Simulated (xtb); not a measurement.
# GFN0-xTB run of C3H5S− (SMILES C=CC[S-])

Aim: the energy change on altering one bond length of C3H5S− at GFN0-xTB, from 2 runs. 

Program for the calculation: xtb 6.7.1.

4 further runs of the same task are left out: 4 set aside as unsound or not needed.

**1. Starting point**

C3H5S− has 9 atoms, charge -1, and is taken as a singlet. SMILES: `C=CC[S-]`. The coordinates come from a GFN2-xTB relaxation. This is one conformer, not always the lowest.

Bond lengths: C1–C2 1.330 Å, C2–C3 1.476 Å, C3–S4 1.822 Å, C1–H5 1.081 Å, C1–H6 1.080 Å, C2–H7 1.085 Å, C3–H8 1.096 Å, C3–H9 1.099 Å. Some angles: C1–C2–C3 125.4°, C2–C3–S4 104.8°, C1–C2–H7 119.6°, C3–C2–H7 114.6°, C2–C1–H5 122.3°, C2–C1–H6 121.5°, C2–C3–H8 112.1°, C2–C3–H9 112.2°, S4–C3–H8 109.7°, S4–C3–H9 108.7°.

**2. Energy and forces at GFN0-xTB**

geom.xyz

```xyz
9
C3H5S
C     -0.27894     1.25686    -0.58152
C      0.39480     0.13442    -0.34853
C      0.10923    -0.82479     0.73607
S     -0.63928    -2.26102    -0.09940
H     -0.10876     1.86087    -1.46130
H     -1.05950     1.59508     0.08330
H      1.15351    -0.19130    -1.05170
H     -0.59397    -0.41710     1.47190
H      1.02290    -1.15303     1.25119
```

Run with:

```
xtb --gfn0 --grad -c -1 --uhf 0 --json -- geom.xyz > geom.out 2> xtb.err
```

Output:

```text
* xtb version 6.7.1
[...]
[WARNING] Please study the warnings concerning your input carefully
-1- prog_main_parseArguments: The use of '--gfn0' is discouraged, please use '--gfn 0' next time
########################################################################
[...]
          :  # basis functions                  32          :
[...]
          :  # electrons                        24          :
[...]
 Zeroth order Hamiltonian       ...        0 min,  0.000 sec ( 12.805%)
[...]
         ::                     SUMMARY                     ::
         :::::::::::::::::::::::::::::::::::::::::::::::::::::
         :: total energy             -13.817252006374 Eh    ::
         :: gradient norm              0.053738035440 Eh/a0 ::
         :: HOMO-LUMO gap              3.912041859004 eV    ::
         ::.................................................::
         :: H0 energy                -12.850109127724 Eh    ::
         :: repulsion energy           0.168527009473 Eh    ::
         :: electrostat energy        -1.133142703678 Eh    ::
         :: -> Gsolv                   0.000000000000 Eh    ::
         ::    -> Gsasa                0.000000000000 Eh    ::
         ::    -> Gshift               0.000000000000 Eh    ::
         :: dispersion energy         -0.002527184445 Eh    ::
         :: short-range corr.          0.000000000000 Eh    ::
         :: add. restraining           0.000000000000 Eh    ::
         :: total charge              -1.000000000000 e     ::
         :::::::::::::::::::::::::::::::::::::::::::::::::::::
[...]
        12        2.0000           -0.4027170             -10.9585 (HOMO)
        13                         -0.2589521              -7.0464 (LUMO)
[...]
     #   Z          covCN         q      C6AA      α(0)
     1   6 C        2.836    -0.446    43.725    10.802
     2   6 C        3.002    -0.102    32.179     9.277
     3   6 C        3.798    -0.018    23.389     6.970
     4  16 S        1.087    -0.418   157.250    21.212
     5   1 H        0.926     0.029     2.595     2.519
     6   1 H        0.926     0.052     2.294     2.369
     7   1 H        0.925    -0.003     3.110     2.758
     8   1 H        0.924    -0.034     3.724     3.018
     9   1 H        0.923    -0.061     4.360     3.266
[...]
     #   Z sym  total        # sym  WBO       # sym  WBO       # sym  WBO
 ---------------------------------------------------------------------------
     1   6 C    3.988 --     2 C    1.956     5 H    0.979     6 H    0.977
     2   6 C    3.983 --     1 C    1.956     3 C    1.038     7 H    0.970
     3   6 C    3.973 --     2 C    1.038     4 S    0.978     8 H    0.971
                             9 H    0.966
     4  16 S    1.099 --     3 C    0.978
     5   1 H    0.988 --     1 C    0.979
     6   1 H    0.985 --     1 C    0.977
     7   1 H    0.986 --     2 C    0.970
     8   1 H    0.985 --     3 C    0.971
     9   1 H    0.992 --     3 C    0.966
 ---------------------------------------------------------------------------
[...]
          | TOTAL ENERGY              -13.817252006374 Eh   |
          | GRADIENT NORM               0.053738035440 Eh/α |
          | HOMO-LUMO GAP               3.912041859004 eV   |
           -------------------------------------------------
[...]
```

Standard error:

```text
normal termination of xtb
```

Run time: 0.042 s. Hardware: 1 thread of Intel Xeon Platinum 8259CL at 2.50GHz (Skylake/Cascade Lake), shared host.

**3. The distorted shape, same level**

start.xyz

```xyz
9
C3H5S
C     -1.189362     1.647711     0.262256
C     -0.515622     0.525271     0.495246
C     -0.801192    -0.433939     1.579846
S     -1.549702    -1.870169     0.744376
H     -1.019182     2.251721    -0.617524
H     -1.969922     1.985931     0.927076
H      1.153510    -0.191300    -1.051700
H     -1.504392    -0.026249     2.315676
H      0.112478    -0.762179     2.094966
```

Run with:

```
xtb start.xyz -c -1 --gfn0 --grad | tee start.out
```

Output:

```text
* xtb version 6.7.1
[...]
[WARNING] Please study the warnings concerning your input carefully
-1- prog_main_parseArguments: The use of '--gfn0' is discouraged, please use '--gfn 0' next time
########################################################################
[...]
          :  # basis functions                  32          :
[...]
          :  # electrons                        24          :
[...]
 Zeroth order Hamiltonian       ...        0 min,  0.000 sec ( 12.002%)
[...]
         ::                     SUMMARY                     ::
         :::::::::::::::::::::::::::::::::::::::::::::::::::::
         :: total energy             -13.692341825030 Eh    ::
         :: gradient norm              0.114420341151 Eh/a0 ::
         :: HOMO-LUMO gap              0.957623445030 eV    ::
         ::.................................................::
         :: H0 energy                -12.695360381946 Eh    ::
         :: repulsion energy           0.148739847047 Eh    ::
         :: electrostat energy        -1.142912610735 Eh    ::
         :: -> Gsolv                   0.000000000000 Eh    ::
         ::    -> Gsasa                0.000000000000 Eh    ::
         ::    -> Gshift               0.000000000000 Eh    ::
         :: dispersion energy         -0.002808679396 Eh    ::
         :: short-range corr.          0.000000000000 Eh    ::
         :: add. restraining           0.000000000000 Eh    ::
         :: total charge              -1.000000000000 e     ::
         :::::::::::::::::::::::::::::::::::::::::::::::::::::
[...]
        12        2.0000           -0.4026309             -10.9561 (HOMO)
        13                         -0.3674389              -9.9985 (LUMO)
[...]
     #   Z          covCN         q      C6AA      α(0)
     1   6 C        2.836    -0.353    40.178    10.354
     2   6 C        2.076    -0.168    36.374     9.731
     3   6 C        3.798     0.041    22.276     6.802
     4  16 S        1.087    -0.378   155.384    21.085
     5   1 H        0.926     0.036     2.497     2.471
     6   1 H        0.926     0.043     2.411     2.428
     7   1 H        0.000    -0.135    17.378     7.623
     8   1 H        0.924    -0.038     3.803     3.050
     9   1 H        0.923    -0.048     4.048     3.146
[...]
     #   Z sym  total        # sym  WBO       # sym  WBO       # sym  WBO
 ---------------------------------------------------------------------------
     1   6 C    3.977 --     2 C    1.997     5 H    0.960     6 H    0.918
     2   6 C    3.551 --     1 C    1.997     3 C    1.052     7 H    0.341
     3   6 C    3.966 --     2 C    1.052     4 S    0.985     9 H    0.958
                             8 H    0.926
     4  16 S    1.135 --     3 C    0.985
     5   1 H    0.991 --     1 C    0.960
     6   1 H    0.982 --     1 C    0.918
     7   1 H    0.419 --     2 C    0.341
     8   1 H    0.984 --     3 C    0.926
     9   1 H    0.995 --     3 C    0.958
 ---------------------------------------------------------------------------
[...]
          | TOTAL ENERGY              -13.692341825030 Eh   |
          | GRADIENT NORM               0.114420341151 Eh/α |
          | HOMO-LUMO GAP               0.957623445030 eV   |
           -------------------------------------------------
[...]
```

Standard error:

```text
normal termination of xtb
```

Wall time 0.051 s (1 thread of Intel Xeon Platinum 8259CL at 2.50GHz (Skylake/Cascade Lake), shared host).

**4. What came out**

Level: GFN0-xTB.

```
                                                         quantity         value
                                        first shape: total energy  -13.81725 Eh
                                         first shape: HOMO energy     -10.96 eV
                                         first shape: LUMO energy      -7.05 eV
                                       first shape: HOMO–LUMO gap       3.91 eV
                                   first shape: dispersion energy  -6.64 kJ/mol
                            first shape: largest force on an atom    1.908 eV/Å
                      first shape: mean polarisability (D4 model)    62.2 bohr³
                                    distorted shape: total energy  -13.69234 Eh
                                     distorted shape: HOMO energy     -10.96 eV
                                     distorted shape: LUMO energy     -10.00 eV
                                   distorted shape: HOMO–LUMO gap       0.96 eV
                               distorted shape: dispersion energy  -7.37 kJ/mol
                        distorted shape: largest force on an atom    4.080 eV/Å
                  distorted shape: mean polarisability (D4 model)    66.7 bohr³
energy change with the C2–H7 bond stretched from 1.085 to 2.386 Å      3.399 eV
```

With the C2–H7 bond stretched from 1.085 to 2.386 Å the energy rises by 3.40 eV (328 kJ/mol). The first shape isn't relaxed at this level, so the change isn't measured from a minimum. The largest force (first shape) is 1.91 eV/Å: the shape isn't a stationary point for this species at this level.
